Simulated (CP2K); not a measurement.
# CH5Al (AlH2Me) at PM6

What is the energy difference between two shapes of CH5Al (AlH2Me) at PM6? 

The results are computed with CP2K 2026.2.

2 further runs of the same task are left out: 2 set aside as unsound or not needed.

## 1. The structure to begin with

CH5Al: 7 atoms, total charge 0, spin state singlet. SMILES: `[H][Al]([H])[CH3]`. The shape comes from GFN2-xTB, which is rough for such elements, and wasn't checked as a minimum.

Bond lengths: Al1–C4 1.985 Å, Al1–H2 1.551 Å, Al1–H3 1.551 Å, C4–H5 1.097 Å, C4–H6 1.098 Å, C4–H7 1.098 Å. Angles: Al1–C4–H5 113.2°, Al1–C4–H6 112.2°, Al1–C4–H7 112.2°, H2–Al1–C4 123.8°, H3–Al1–C4 123.7°, H5–C4–H6 106.1°, H5–C4–H7 105.9°, H6–C4–H7 106.7°, H2–Al1–H3 112.5°.

## 2. Energy and forces at PM6

calc.inp reads:

```
&GLOBAL
    PROJECT calc
    RUN_TYPE ENERGY_FORCE
    PRINT_LEVEL MEDIUM
&END GLOBAL

&FORCE_EVAL
    METHOD QUICKSTEP
    &DFT
        &QS
            METHOD PM6
            EPS_DEFAULT 1.0E-10
            &SE
                &COULOMB
                    CUTOFF [angstrom] 50
                    RC_RANGE [angstrom] 0
                &END COULOMB
                &EXCHANGE
                    CUTOFF [angstrom] 50
                    RC_RANGE [angstrom] 0
                &END EXCHANGE
            &END SE
        &END QS
        &POISSON
            PERIODIC NONE
            POISSON_SOLVER ANALYTIC
        &END POISSON
        &SCF
            SCF_GUESS ATOMIC
            EPS_SCF 1.0E-07
            MAX_SCF 80
            &DIAGONALIZATION
                ALGORITHM STANDARD
            &END DIAGONALIZATION
            &MIXING
                METHOD DIRECT_P_MIXING
                ALPHA 0.4
            &END MIXING
        &END SCF
        &PRINT
            &MOMENTS
                PERIODIC F
                REFERENCE COM
                MAX_MOMENT 1
            &END MOMENTS
            &MO ON
                ENERGIES T
                OCCUPATION_NUMBERS T
                NDIGITS 6
                &EACH
                    QS_SCF 0
                &END EACH
                ADD_LAST NUMERIC
            &END MO
            &HIRSHFELD OFF
            &END HIRSHFELD
        &END PRINT
    &END DFT
    &SUBSYS
        &CELL
            ABC 11.5 11.9 9.6
            PERIODIC NONE
        &END CELL
        &COORD
            UNIT bohr
            Al     1.0057878     1.7498486    -0.0053668
            H      3.9298933     1.9477974     0.0745875
            H     -0.2968382     4.3758687    -0.0620208
            C     -0.8632269    -1.5014630    -0.0051967
            H     -1.0934144    -2.3127224    -1.8993637
            H     -2.7764612    -1.3044590     0.7725767
            H      0.0942784    -2.9548514     1.1247650
        &END COORD
        &TOPOLOGY
            &CENTER_COORDINATES
            &END CENTER_COORDINATES
        &END TOPOLOGY
    &END SUBSYS
    &PRINT
        &FORCES ON
        &END FORCES
    &END PRINT
&END FORCE_EVAL
```

Launch:

```bash
OMP_NUM_THREADS=1 cp2k.psmp -i calc.inp > calc.out 2>&1
```

Output:

```text
CP2K| version string:                                       CP2K version 2026.2
[...]
 GLOBAL| Method name                                                        CP2K
[...]
 GLOBAL| Run type                                                   ENERGY_FORCE
[...]
                             - Atoms:                                          7
[...]
                             - Spherical basis functions:                     18
[...]
 Number of electrons:                                                         12
[...]
     1 P_Mix/Diag. 0.40E+00    0.0     0.77335050        -5.1889802032 -5.19E+00
[...]
    16 DIIS/Diag.  0.14E-07    0.0     0.00000002        -8.7962694261 -2.66E-14
  *** SCF run converged in    16 steps ***
  Core-core repulsion energy [eV]:                            379.85526730747716
  Core Hamiltonian energy [eV]:                              -377.93403234576346
  Two-electron integral energy [eV]:                         -482.55979764059907
  Electronic energy [eV]:                                    -619.21393116606293
  Total energy [eV]:                                         -239.35866385858580
  Atomic reference energy [eV]:                               241.65268045958391
  Heat of formation [kcal/mol]:                                52.90128374584615
[...]
 SE_DIPOLE| Moment [Debye]          0.17513651       0.31910783       0.02348391
 SE_DIPOLE| Derivative [a.u.]       0.00000000       0.00000000       0.00000000
 ENERGY| Total FORCE_EVAL ( QS ) energy [hartree]             -8.796269426073856
 FORCES| Atomic forces [hartree/bohr]
 FORCES|   Atom     x               y               z               |f|
 FORCES|      1 -1.06413022E-02 -1.87581516E-02 -5.34913278E-04   2.15729389E-02
 FORCES|      2  8.85524736E-03 -7.42561863E-03  1.57119429E-04   1.15576773E-02
 FORCES|      3 -1.08328895E-02  3.91136175E-03 -4.75830798E-04   1.15272139E-02
 FORCES|      4  2.12854316E-03  4.43110877E-03  2.26806625E-03   5.41382910E-03
 FORCES|      5  3.87453909E-03  6.82961564E-03  7.49036099E-04   7.88776001E-03
 FORCES|      6  4.20009271E-03  4.90652385E-03 -9.54961008E-04   6.52891305E-03
 FORCES|      7  2.41576937E-03  6.10516016E-03 -1.20851670E-03   6.67603436E-03
 FORCES| Sum     4.85722573E-17  2.91433544E-16  3.29597460E-17
 FORCES| Total atomic force                                       2.97286259E-16
[...]
```

Run time: 1.2 s. Hardware: 1 thread of Intel Xeon Platinum 8488C (Sapphire Rapids), shared host; peak memory 0.19 GiB.

## 3. The distorted shape, same level

run.inp reads:

```
&FORCE_EVAL
    METHOD Quickstep
    &DFT
        &QS
            METHOD PM6
            EPS_DEFAULT 1.0E-10
            &SE
                &COULOMB
                    CUTOFF [angstrom] 50
                    RC_RANGE [angstrom] 0
                &END COULOMB
                &EXCHANGE
                    CUTOFF [angstrom] 50
                    RC_RANGE [angstrom] 0
                &END EXCHANGE
            &END SE
        &END QS
        &POISSON
            PERIODIC NONE
            POISSON_SOLVER ANALYTIC
        &END POISSON
        &SCF
            SCF_GUESS ATOMIC
            EPS_SCF 1.0E-07
            MAX_SCF 80
            &DIAGONALIZATION
                ALGORITHM STANDARD
            &END DIAGONALIZATION
            &MIXING
                METHOD DIRECT_P_MIXING
                ALPHA 0.4
            &END MIXING
        &END SCF
        &PRINT
            &MOMENTS
                PERIODIC F
                REFERENCE COM
                MAX_MOMENT 1
            &END MOMENTS
            &MO ON
                ENERGIES T
                OCCUPATION_NUMBERS T
                NDIGITS 6
                &EACH
                    QS_SCF 0
                &END EACH
                ADD_LAST NUMERIC
            &END MO
            &HIRSHFELD OFF
            &END HIRSHFELD
        &END PRINT
    &END DFT
    &SUBSYS
        &CELL
            ABC 11.4 12.3 9.7
            PERIODIC NONE
        &END CELL
        &COORD
            UNIT bohr
            Al     0.8318102     1.7119445     0.3144107
            H      3.8353598     1.9761150     0.0433503
            H     -0.2195767     4.5443491    -0.2949125
            C     -0.7670493    -1.2607535    -0.0860940
            H     -1.1445183    -2.0521991    -1.9275773
            H     -2.6305403    -1.2655477     0.7737786
            H      0.0421692    -3.5032083     1.3161659
        &END COORD
        &TOPOLOGY
            &CENTER_COORDINATES
            &END CENTER_COORDINATES
        &END TOPOLOGY
    &END SUBSYS
    &PRINT
        &FORCES ON
        &END FORCES
    &END PRINT
&END FORCE_EVAL

&GLOBAL
    PROJECT run
    RUN_TYPE ENERGY_FORCE
    PRINT_LEVEL MEDIUM
&END GLOBAL
```

Launch:

```bash
OMP_NUM_THREADS=1 cp2k.psmp -i run.inp -o run.out
```

Output:

```text
CP2K| version string:                                       CP2K version 2026.2
[...]
 GLOBAL| Method name                                                        CP2K
[...]
 GLOBAL| Run type                                                   ENERGY_FORCE
[...]
                             - Atoms:                                          7
[...]
                             - Spherical basis functions:                     18
[...]
 Number of electrons:                                                         12
[...]
     1 P_Mix/Diag. 0.40E+00    0.0     0.79086531        -5.2335845012 -5.23E+00
[...]
    15 DIIS/Diag.  0.58E-07    0.0     0.00000005        -8.7238196998 -1.83E-13
  *** SCF run converged in    15 steps ***
  Core-core repulsion energy [eV]:                            376.43719546853288
  Core Hamiltonian energy [eV]:                              -375.28537915738275
  Two-electron integral energy [eV]:                         -477.07804571515800
  Electronic energy [eV]:                                    -613.82440201496172
  Total energy [eV]:                                         -237.38720654642887
  Atomic reference energy [eV]:                               241.65268045958391
  Heat of formation [kcal/mol]:                                98.36417299340418
[...]
 SE_DIPOLE| Moment [Debye]          1.02473780       1.52157218      -1.04786263
 SE_DIPOLE| Derivative [a.u.]       0.00000000       0.00000000       0.00000000
 ENERGY| Total FORCE_EVAL ( QS ) energy [hartree]             -8.723819699792045
 FORCES| Atomic forces [hartree/bohr]
 FORCES|   Atom     x               y               z               |f|
 FORCES|      1  6.63635377E-02  9.78390576E-02 -2.37767067E-02   1.20589934E-01
 FORCES|      2 -8.67736931E-03 -7.65348828E-03  1.08487649E-02   1.58609054E-02
 FORCES|      3 -4.33358050E-03 -2.43790211E-02  1.27778766E-02   2.78637887E-02
 FORCES|      4 -3.67757326E-02 -1.63880692E-01  5.82291685E-02   1.77763809E-01
 FORCES|      5  1.16469135E-02  4.19493837E-03 -8.60116955E-03   1.50740910E-02
 FORCES|      6 -1.04087505E-02  2.77961189E-03  4.16697157E-03   1.15512762E-02
 FORCES|      7 -1.78150183E-02  9.10995932E-02 -5.36449054E-02   1.07211411E-01
 FORCES| Sum    -3.46944695E-17  1.66533454E-16  0.00000000E+00
 FORCES| Total atomic force                                       1.70109075E-16
[...]
```

It took 1 s on 1 thread of Intel Xeon Platinum 8488C (Sapphire Rapids), shared host; peak memory 0.19 GiB.

## 4. Outcome

Level: PM6.

| quantity | value |
| --- | --- |
| first shape: total energy | -8.79627 Eh |
| first shape: dipole moment | 0.36 D |
| first shape: HOMO energy | -11.17 eV |
| first shape: heat of formation at this unrelaxed shape | 52.9 kcal/mol |
| first shape: largest force on an atom | 1.109 eV/Å |
| distorted shape: total energy | -8.72382 Eh |
| distorted shape: dipole moment | 2.11 D |
| distorted shape: HOMO energy | -10.18 eV |
| distorted shape: heat of formation at this unrelaxed shape | 98.4 kcal/mol |
| distorted shape: largest force on an atom | 9.141 eV/Å |
| energy change with the atoms displaced | 1.971 eV |

What this shows: With the atoms displaced the energy rises by 1.97 eV (190 kJ/mol). The first shape isn't relaxed at this level, so the change isn't measured from a minimum. The largest force (first shape) is 1.11 eV/Å: the shape isn't a stationary point for this species at this level.
